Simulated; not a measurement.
A first try at harmonic frequencies at the relaxed geometry of C₃H₃N₂ (charge -1), SMILES c1c[n-]cn1, using the program through its Python package.

Script `freq_c3h3n2.py`:
```python
"""Harmonic frequencies of C3H3N2(-) at its relaxed geometry."""

import itertools

import dft as az
from ase import Atoms
from ase.data import atomic_numbers, covalent_radii
import numpy as np


def main() -> None:
    atoms = Atoms(["C", "C", "N", "C", "N", "H", "H", "H"], positions=[
        (-0.6847, -0.6581, 0.3812),
        (-0.822, 0.5308, -0.2995),
        (0.4123, 1.0009, -0.5761),
        (1.2904, 0.1091, -0.0699),
        (0.6334, -0.9125, 0.5194),
        (-1.4632, -1.3044, 0.756),
        (-1.7334, 1.0342, -0.5829),
        (2.3671, 0.2001, -0.1282),
    ])
    system = az.Crystal.molecule_from_ase(atoms)

    setup = (
        system.calculation()
        .basis(gaussian="def2-SVP")  # atom-centred Gaussian functions
        .functional("pbe")
        .charge(-1)  # electrons removed from the neutral system
        .spin("collinear", total=1)  # two spin channels
    )
    symbols = [site.symbol for site in system.cartesian_sites]
    start = np.array([site.position_ang for site in system.cartesian_sites], dtype=float)
    def progress(event):
        if event["event"] == "relax_step":
            row = event["data"]
            print(f"step {row['step']:3d}  E = {row['lagrangian_ev']:.6f} eV  largest force component {row['allowed_force_max_ev_ang']:.4f} eV/A")


    summary = setup.relax(force_tolerance=0.003, max_steps=30).session().plan().execute(on_event=progress).report
    end = np.array(summary["positions_ang"])

    # pairs closer than 1.2 times the sum of covalent radii, before or after
    radius = [covalent_radii[atomic_numbers[s]] for s in symbols]
    span = lambda where, i, j: np.linalg.norm(where[i] - where[j])
    bonded = [(i, j) for i, j in itertools.combinations(range(len(symbols)), 2) if min(span(start, i, j), span(end, i, j)) < 1.2 * (radius[i] + radius[j])]
    print("pair        before    after (A)")
    for i, j in bonded:
        print(f"{symbols[i]}{i}-{symbols[j]}{j}".ljust(10), f"{span(start, i, j):8.4f} {span(end, i, j):8.4f}")
    for first, second in list(itertools.combinations(bonded, 2)):
        shared = set(first) & set(second)
        if shared and symbols[(j := shared.pop())] != "H":
            i, k = sorted((set(first) | set(second)) - {j})
            u, v = end[i] - end[j], end[k] - end[j]
            angle = np.degrees(np.arccos(np.clip(u @ v / np.linalg.norm(u) / np.linalg.norm(v), -1, 1)))
            print(f"final angle {symbols[i]}{i}-{symbols[j]}{j}-{symbols[k]}{k}: {angle:.2f} deg")

    # frequencies need a stationary point, so they are taken at the relaxed geometry
    minimum = az.Crystal.molecule()
    for symbol, place in zip(symbols, end):
        minimum = minimum.atom(symbol, place.tolist())
    vibrating = (
        minimum.calculation()
        .basis(gaussian="def2-SVP")  # the orbital basis, by name
        .functional("pbe")
        .charge(-1)
        .spin("collinear", total=1)  # two spin channels
        .phonons(temperatures=(200, 600, 100))
    )
    vib = vibrating.run(threads=1, backend="cpu").report["vibrations"]
    sums = vib["harmonic_sums"]
    modes = [m["omega_inv_cm"] for m in sums["modes_at_gamma"] if m["rigid_motion"] == "no"]
    for number, w in enumerate(modes, start=1):
        print(f"mode {number:2d} {w:9.1f} 1/cm {w / 8065.544 * 1000:8.2f} meV")
    print("imaginary modes:", sum(w < 0 for w in modes), " zero-point energy:", round(sums["zero_point_energy_ev"], 4), "eV")
    print("T (K)   F_vib (eV)   S_vib (meV/K)   C_vib (meV/K)")
    for row in zip(sums["temperatures_k"], sums["vibrational_free_energy_ev"], vib["entropy_ev_per_k"], vib["heat_capacity_ev_per_k"]):
        print(f"{row[0]:6.1f} {row[1]:11.4f} {1000 * row[2]:13.4f} {1000 * row[3]:15.4f}")


if __name__ == "__main__":
    main()
```

```console
$ python freq_c3h3n2.py
Traceback (most recent call last):
  File "freq_c3h3n2.py", line 81, in <module>
    main()
    ~~~~^^
  File "freq_c3h3n2.py", line 39, in main
    summary = setup.relax(force_tolerance=0.003, max_steps=30).session().plan().execute(on_event=progress).report
              ~~~~~~~~~~~~~~~~~~~~~~~~~~~~~~~~~~~~~~~~~~~~~~~~~~~~~~~~^^
  ...
dft.GaussianBasisError: a molecule whose nuclei and cores have a total charge of 35 cannot have a net charge of -1 together with 1 unpaired electrons
$ echo $?
1
```
(Library frames cut from the traceback.)

What is wrong, and how is it mended?

The fault: the count of unpaired electrons doesn't fit the count of electrons. The change:

```diff
--- before
+++ after
@@ -28,3 +28,2 @@
         .charge(-1)  # electrons removed from the neutral system
-        .spin("collinear", total=1)  # two spin channels
     )
@@ -38,3 +37,3 @@
 
-    summary = setup.relax(force_tolerance=0.003, max_steps=30).session().plan().execute(on_event=progress).report
+    summary = setup.relax(force_tolerance=0.003, max_steps=100).session().plan().execute(on_event=progress).report
     end = np.array(summary["positions_ang"])
@@ -65,3 +64,2 @@
         .charge(-1)
-        .spin("collinear", total=1)  # two spin channels
         .phonons(temperatures=(200, 600, 100))
```

After the fix:

```console
$ python freq_c3h3n2.py
step   1  E = -6127.876994 eV  largest force component 2.8077 eV/A
step   2  E = -6128.096126 eV  largest force component 0.9075 eV/A
step   3  E = -6128.119694 eV  largest force component 0.1384 eV/A
step   4  E = -6128.120380 eV  largest force component 0.0574 eV/A
step   5  E = -6128.120450 eV  largest force component 0.0173 eV/A
step   6  E = -6128.120456 eV  largest force component 0.0026 eV/A
pair        before    after (A)
C0-C1        1.3768   1.4060
C0-N4        1.3495   1.3733
C0-H5        1.0790   1.1056
C1-N2        1.3494   1.3733
C1-H6        1.0791   1.1056
N2-C3        1.3500   1.3571
C3-N4        1.3500   1.3571
C3-H7        1.0821   1.1079
final angle C1-C0-N4: 109.38 deg
final angle C1-C0-H5: 128.94 deg
final angle C0-C1-N2: 109.38 deg
final angle C0-C1-H6: 128.94 deg
final angle N4-C0-H5: 121.68 deg
final angle C0-N4-C3: 101.99 deg
final angle N2-C1-H6: 121.68 deg
final angle C1-N2-C3: 101.99 deg
final angle N2-C3-N4: 117.25 deg
final angle N2-C3-H7: 121.37 deg
final angle N4-C3-H7: 121.37 deg
mode  1     659.0 1/cm    81.70 meV
mode  2     691.2 1/cm    85.70 meV
mode  3     726.7 1/cm    90.10 meV
mode  4     756.8 1/cm    93.83 meV
mode  5     773.5 1/cm    95.90 meV
mode  6     900.8 1/cm   111.69 meV
mode  7     908.3 1/cm   112.61 meV
mode  8    1049.7 1/cm   130.15 meV
mode  9    1081.6 1/cm   134.10 meV
mode 10    1188.0 1/cm   147.30 meV
mode 11    1206.6 1/cm   149.60 meV
mode 12    1248.9 1/cm   154.84 meV
mode 13    1306.3 1/cm   161.97 meV
mode 14    1425.1 1/cm   176.69 meV
mode 15    1444.0 1/cm   179.04 meV
mode 16    3037.1 1/cm   376.55 meV
mode 17    3043.3 1/cm   377.32 meV
mode 18    3073.3 1/cm   381.04 meV
imaginary modes: 0  zero-point energy: 1.5201 eV
T (K)   F_vib (eV)   S_vib (meV/K)   C_vib (meV/K)
 200.0      1.5195        0.0186          0.0865
 300.0      1.5145        0.0893          0.2853
 400.0      1.5003        0.2008          0.4956
 500.0      1.4737        0.3310          0.6721
 600.0      1.4339        0.4664          0.8111
```

What to keep in mind:
- Total energies depend on the basis set; only differences at equal settings carry meaning.
- The frequencies are harmonic and unscaled, in a modest basis.
- Anions want diffuse functions, which this basis lacks.
- Run time: 80 s on 1 thread of Arm Neoverse V2, with other jobs on the host, peak memory 0.23 GiB.
